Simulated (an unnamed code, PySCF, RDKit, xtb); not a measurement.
# Solving AlNH3O, step by step, part 3 of 3

Task: start from the formula AlNH3O (odd number of electrons), draw up candidate structures, narrow them down in stages, and characterise the one that lies lowest at 298.15 K.

xtb, the unnamed code and PySCF; isolated molecules.

## 13. Density, orbitals and dipole (PBE0/def2-TZVPD)

Input file input.yaml:

```yaml
crystal:
  periodic: [false, false, false]
  atoms:
    - {symbol: Al, position_ang: [-1.672017, 0.302069, -2.943109]}
    - {symbol: "N", position_ang: [-1.484750, -0.131766, -1.228276]}
    - {symbol: O, position_ang: [-3.152214, 1.082391, -3.347741]}
    - {symbol: H, position_ang: [-0.680893, -0.593453, -0.822307]}
    - {symbol: H, position_ang: [-2.184438, 0.055443, -0.516967]}
    - {symbol: H, position_ang: [-3.378805, 1.368287, -4.236353]}
basis:
  gaussian:
    orbitals: def2-TZVPD
output: {forces: true, orbitals: {seedname: orbitals}}
magnetization:
  spin_polarized: true
  initial_magnetization: 1
total_charge: 0
hamiltonian:
  xc: {name: PBE0}
```

On the command line:

```sh
$ dft run input.yaml --threads 1 --pin off --max-ram 2610MiB --events-out events.jsonl --progress --plain --runs-dir runs
```

The program printed (excerpt; [...] marks lines left out):

```text
Warning: RAYON_NUM_THREADS=1 ignored (pool sized by the plan → 1); use --threads N
Functional definition: PBE0
  name "PBE0"
[...]
810 factors; their error is unknown
[...]
mean field -10179.00734852 eV, -374.0716204791 hartree, gradient 7.2e-5 eV, S^2 0.751996; 0 other end points of the search recorded, 0 dependent functions left out
[...]
reference -10179.00738944 eV, -374.0716219828 hartree; 16, 15 occupied and 131, 132 virtual orbitals, 810 factors
[...]
Atom 1 at    -1.484750    -0.131766    -1.228276 Å, force    -0.007379    -0.011387     0.073237 eV/Å
Atom 2 at    -3.152214     1.082391    -3.347741 Å, force     0.242791    -0.088253    -0.130733 eV/Å
Atom 3 at    -0.680893    -0.593453    -0.822307 Å, force    -0.192909     0.114244    -0.113699 eV/Å
Atom 4 at    -2.184438     0.055443    -0.516967 Å, force     0.179442    -0.047373    -0.185886 eV/Å
Atom 5 at    -3.378805     1.368287    -4.236353 Å, force     0.090534    -0.088868     0.229397 eV/Å
Dipole moment:     0.152961    -0.057825    -0.071752 e Å
```

It took 3.6 s on 1 thread of Intel Xeon 6975P-C (Granite Rapids), shared host.

## 14. Frequencies after a tight-binding relaxation (GFN2-xTB)

Input file start.xyz:

```xyz
6
c348a
Al    -1.672017     0.302069    -2.943109
N     -1.484750    -0.131766    -1.228276
O     -3.152214     1.082391    -3.347741
H     -0.680893    -0.593453    -0.822307
H     -2.184438     0.055443    -0.516967
H     -3.378805     1.368287    -4.236353
```

On the command line:

```sh
$ xtb start.xyz --gfn 2 --ohess tight --uhf 1
```

The program printed (excerpt; [...] marks lines left out):

```text
[...]
         ::                     SUMMARY                     ::
         :::::::::::::::::::::::::::::::::::::::::::::::::::::
         :: total energy              -9.613838898471 Eh    ::
         :: gradient norm              0.000434145878 Eh/a0 ::
         :: HOMO-LUMO gap              4.037086208110 eV    ::
         ::.................................................::
         :: SCC energy                -9.698508647274 Eh    ::
         :: -> isotropic ES            0.053989472796 Eh    ::
         :: -> anisotropic ES          0.004382789754 Eh    ::
         :: -> anisotropic XC         -0.000445546848 Eh    ::
         :: -> dispersion             -0.001918468291 Eh    ::
         :: repulsion energy           0.084669748803 Eh    ::
         :: add. restraining           0.000000000000 Eh    ::
         :: total charge               0.000000000000 e     ::
         :::::::::::::::::::::::::::::::::::::::::::::::::::::
[...]
          | TOTAL ENERGY               -9.613838898471 Eh   |
          | TOTAL ENTHALPY             -9.572141792345 Eh   |
          | TOTAL FREE ENERGY          -9.606254423824 Eh   |
          | GRADIENT NORM               0.000434092448 Eh/α |
[...]
```

## 15. Electronic excitations (TD-PBE0/def2-SVPD)

Input file geometry.xyz:

```xyz
6

Al    -1.672017     0.302069    -2.943109
N     -1.484750    -0.131766    -1.228276
O     -3.152214     1.082391    -3.347741
H     -0.680893    -0.593453    -0.822307
H     -2.184438     0.055443    -0.516967
H     -3.378805     1.368287    -4.236353
```

Input file run.py:

```python
# [NH2][Al][OH]
from pyscf import gto, dft, tdscf

mol = gto.M(
    atom='geometry.xyz',
    basis='def2-svpd',
    spin=1,
    charge=0,
    verbose=3,
    max_memory=1860,
)

mf = dft.UKS(mol, xc='pbe0')
mf = mf.density_fit(auxbasis='def2-universal-jkfit')
mf.grids.level = 2
mf.max_cycle = 100
mf.kernel()
if not mf.converged:
    mf = mf.newton().run(mf.mo_coeff, mf.mo_occ)

etot = mf.e_tot
print('Final energy', etot)

td = tdscf.TDA(mf)
td.nstates = 5
td.kernel()
td.analyze()
roots = td.e * 27.211386
osc = td.oscillator_strength()
print('state   eV      nm      f')
for i, (w, f) in enumerate(zip(roots, osc), 1):
    print('%3d %9.4f %8.1f %9.5f' % (i, w, 1239.842 / w, f))
```

On the command line:

```sh
$ OMP_NUM_THREADS=1 python run.py
```

The program printed:

```text
WARN: HOMO -0.175946161728126 >= LUMO -0.175946161728126

converged SCF energy = -373.840024119791  <S^2> = 0.7518321  2S+1 = 2.0018313
Final energy -373.8400241197914
Excitation energies (eV)
[3.45634414 3.91393903 4.85031113 5.13308878 5.13593892]

** Excitation energies and oscillator strengths **
state   eV      nm      f
  1    3.4563    358.7   0.00145
  2    3.9139    316.8   0.11834
  3    4.8503    255.6   0.11548
  4    5.1331    241.5   0.03779
  5    5.1359    241.4   0.02728
```

The roots found:

| excited state | energy (eV) | strength |
| --- | --- | --- |
| 1 | 3.456 | 0.0014 |
| 2 | 3.914 | 0.1183 |
| 3 | 4.850 | 0.1155 |
| 4 | 5.133 | 0.0378 |
| 5 | 5.136 | 0.0273 |

## 16. The cation at the same geometry (PBE0/def2-TZVPD)

Input file input.yaml:

```yaml
crystal:
  periodic: [false, false, false]
  atoms:
    - {symbol: Al, position_ang: [-1.672017, 0.302069, -2.943109]}
    - {symbol: N, position_ang: [-1.484750, -0.131766, -1.228276]}
    - {symbol: O, position_ang: [-3.152214, 1.082391, -3.347741]}
    - {symbol: H, position_ang: [-0.680893, -0.593453, -0.822307]}
    - {symbol: H, position_ang: [-2.184438, 0.055443, -0.516967]}
    - {symbol: H, position_ang: [-3.378805, 1.368287, -4.236353]}
basis:
  gaussian:
    orbitals: def2-TZVPD
total_charge: 1
hamiltonian:
  xc: pbe0
```

On the command line:

```sh
$ dft run input.yaml --threads 1 --pin off --max-ram 2610MiB --events-out events.jsonl --progress --plain --runs-dir runs
```

The program printed (excerpt; [...] marks lines left out):

```text
Warning: RAYON_NUM_THREADS=1 ignored (pool sized by the plan → 1); use --threads N
[... 2 set-up lines as earlier in the session ...]
[...]
810 factors; their error is unknown
[...]
mean field -10170.92524008 eV, -373.7746084723 hartree, gradient 3.2e-5 eV, S^2 0.000000; 0 other end points of the search recorded, 0 dependent functions left out
reference -10170.92527327 eV, -373.7746096918 hartree; 15, 15 occupied and 132, 132 virtual orbitals, 810 factors
Total energy: -10170.92527327 eV, -373.7746096918 hartree
```

Wall time 1.4 s (1 thread of Intel Xeon 6975P-C (Granite Rapids), shared host).

Difference from the parent: 8.08 eV. Only this spin of the product was run; a higher spin can lie lower.

## 17. The anion at the same geometry (PBE0/def2-TZVPD)

input.yaml: that of step 16 with these lines changed.

```diff
@@ -4,3 +4,3 @@
     - {symbol: Al, position_ang: [-1.672017, 0.302069, -2.943109]}
-    - {symbol: N, position_ang: [-1.484750, -0.131766, -1.228276]}
+    - {symbol: "N", position_ang: [-1.484750, -0.131766, -1.228276]}
     - {symbol: O, position_ang: [-3.152214, 1.082391, -3.347741]}
@@ -12,4 +12,8 @@
     orbitals: def2-TZVPD
-total_charge: 1
+total_charge: -1
+magnetization:
+  spin_polarized: false
 hamiltonian:
-  xc: pbe0
+  xc: {name: PBE0}
+scf:
+  lower_state_search: off
```

On the command line:

```sh
$ dft run input.yaml --threads 1 --pin off --max-ram 2610MiB --events-out events.jsonl --progress --plain --runs-dir runs
```

The program printed (excerpt; [...] marks lines left out):

```text
Warning: RAYON_NUM_THREADS=1 ignored (pool sized by the plan → 1); use --threads N
[... 2 set-up lines as earlier in the session ...]
[...]
810 factors; their error is unknown
[...]
mean field -10179.83766537 eV, -374.1021340605 hartree, gradient 2.9e-6 eV, S^2 0.000000; 0 other end points of the search recorded, 0 dependent functions left out
reference -10179.83769682 eV, -374.1021352164 hartree; 16, 16 occupied and 131, 131 virtual orbitals, 810 factors
Total energy: -10179.83769682 eV, -374.1021352164 hartree
Checks for a lower state left out: stability, starts, cluster_reference, orbital_swaps, neighbouring_geometries, increment
```

It took 1.1 s on 1 thread of Intel Xeon 6975P-C (Granite Rapids), shared host.

Parent less the species with the added electron: 0.83 eV.

## 18. The quartet at the same geometry (PBE0/def2-TZVPD)

Input file input.yaml:

```yaml
crystal:
  periodic: [false, false, false]
  atoms:
    - {symbol: Al, position_ang: [-1.672017, 0.302069, -2.943109]}
    - {symbol: N, position_ang: [-1.484750, -0.131766, -1.228276]}
    - {symbol: O, position_ang: [-3.152214, 1.082391, -3.347741]}
    - {symbol: H, position_ang: [-0.680893, -0.593453, -0.822307]}
    - {symbol: H, position_ang: [-2.184438, 0.055443, -0.516967]}
    - {symbol: H, position_ang: [-3.378805, 1.368287, -4.236353]}
basis:
  gaussian: {orbitals: def2-TZVPD}
hamiltonian: {xc: pbe0}
magnetization: {spin_polarized: true, initial_magnetization: 3}
```

On the command line:

```sh
$ dft run input.yaml --threads 1 --pin off --max-ram 2610MiB --events-out events.jsonl --progress --plain --runs-dir runs
```

The program printed (excerpt; [...] marks lines left out):

```text
Warning: RAYON_NUM_THREADS=1 ignored (pool sized by the plan → 1); use --threads N
[... 2 set-up lines as earlier in the session ...]
[...]
810 factors; their error is unknown
[...]
mean field -10173.70605229 eV, -373.8768014361 hartree, gradient 9.4e-6 eV, S^2 3.755552; 7 other end points of the search recorded, 0 dependent functions left out
reference -10173.70609500 eV, -373.8768030056 hartree; 17, 14 occupied and 130, 133 virtual orbitals, 810 factors
Total energy: -10173.70609500 eV, -373.8768030056 hartree
```

Run time: 6.6 s. Hardware: 1 thread of Intel Xeon 6975P-C (Granite Rapids), shared host.

It lies 5.30 eV above the doublet.

## 19. Stability of the SCF solution (PBE0/def2-SVP)

Input file job.py:

```python
from pyscf import gto, dft

system = gto.M(
    atom='''
Al      -1.672017       0.302069      -2.943109
N       -1.484750      -0.131766      -1.228276
O       -3.152214       1.082391      -3.347741
H       -0.680893      -0.593453      -0.822307
H       -2.184438       0.055443      -0.516967
H       -3.378805       1.368287      -4.236353
''',
    verbose=3,
    spin=1,
    max_memory=1860,
    charge=0,
    basis='def2-svp',
)

myscf = dft.UKS(system)
myscf.xc = 'pbe0'
myscf = myscf.density_fit(auxbasis='def2-universal-jkfit')
myscf.max_cycle = 100
myscf.grids.level = 3
myscf.kernel()
if not myscf.converged:
    myscf = myscf.newton().run(myscf.mo_coeff, myscf.mo_occ)

e_tot = myscf.e_tot
print('E = %.10f Eh' % e_tot)
mo_i, mo_e, stable_i, stable_e = myscf.stability(internal=True, external=True, return_status=True)
print('stable: internal', stable_i, 'external', stable_e)
```

On the command line:

```sh
$ OMP_NUM_THREADS=1 python job.py
```

The program printed:

```text
WARN: HOMO -0.175582490336893 >= LUMO -0.175582490336893

converged SCF energy = -373.815473164472  <S^2> = 0.75204728  2S+1 = 2.0020462
E = -373.8154731645 Eh
<class 'pyscf.df.df_jk.DFUKS'> wavefunction is stable in the internal stability analysis
<class 'pyscf.df.df_jk.DFUKS'> wavefunction is stable in the real -> complex stability analysis
<class 'pyscf.df.df_jk.DFUKS'> wavefunction has an UHF/UKS -> GHF/GKS instability
stable: internal True external False
```

The stability test raises a flag; for an open shell a flag towards a general spinor solution can be the free rotation of the spin.

## 20. Outcome

What follows sums up all 3 parts.

```
                                                      quantity                                                                               value
                                        lowest structure found                                                          [NH2][Al][OH], doublet, Cs
                                                 next finalist                                   [NH][AlH][OH], doublet, 26.9 kcal/mol higher in G
                     share at equilibrium, among the finalists                                                                             100.0 %
                                                        funnel  32 starts, 17 minima at GFN2-xTB, 6 screening runs, 2 rescued, 3 relaxed, 2 ranked
harmonic wavenumbers, lowest and highest (PBE0-D3(BJ)/pcseg-1)                                                                   202 and 3951 cm⁻¹
                           rotational constants, same geometry                                                          1.161, 0.2123, 0.1795 cm⁻¹
                               dipole moment (PBE0/def2-TZVPD)                                                                              0.86 D
          HOMO energy (highest over α and β) (PBE0/def2-TZVPD)                                                                            -5.80 eV
           LUMO energy (lowest over α and β) (PBE0/def2-TZVPD)                                                                            -2.32 eV
                         lowest excitation (TD-PBE0/def2-SVPD)                                                                 3.46 eV (f = 0.001)
                  strongest of the states computed, same level                                                                 3.91 eV (f = 0.118)
            vertical ionisation energy (to the singlet cation)                                                                             8.08 eV
                                    vertical electron affinity                                                                             0.83 eV
                                 vertical quartet less doublet                                                                            +5.30 eV
```

The lowest structure found is `[NH2][Al][OH]`. The margin of 26.9 kcal/mol over the next finalist is beyond the usual error of the last level; it says nothing of structures that weren't ranked. GFN2-xTB, r2SCAN-D4/def2-SVP, PBE0-D3(BJ)/pcseg-1, HF/def2-TZVP and MP2/def2-TZVP already put its bonding pattern lowest among the structures in one piece; HF/STO-3G favours the doublet [NH2][AlH][O] ‡ (c315a, not a finalist). The stability test raises a flag; for an open shell a flag towards a general spinor solution can be the free rotation of the spin. The search is not exhaustive (a finite list of starts, one conformer a finalist), so a lower isomer can't be ruled out. Patterns outside the rules of the enumeration were met only by chance.

‡ marks the bonded skeleton alone, with all bonds drawn single: no Lewis structure was assigned that passes a check against the bond lengths.
